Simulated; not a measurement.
## Smallest direct gap on the k points sampled of CdGa2Te4 (I-4, No. 82) at several levels of theory

No measured value is used here.

### Question
Put these levels in order of the smallest direct gap on the k points sampled that they give for CdGa2Te4 (I-4, No. 82), smallest first: HSE06, PBE0, PBEsol, r²SCAN, r²SCAN0.

### Answer
PBEsol (1.28 eV), r²SCAN (1.82 eV), HSE06 (2.19 eV), PBE0 (2.79 eV), r²SCAN0 (3.07 eV)

Computed values are for a static lattice. Spin–orbit coupling is included only where a level's name says +SOC; with heavier elements it mostly lowers gaps and can invert bands.  Values are at the measured cell. Cutoffs and k meshes differ between the levels. The program's density-functional and Hartree–Fock values are scalar-relativistic unless marked +SOC, with PAW data made under PBE.
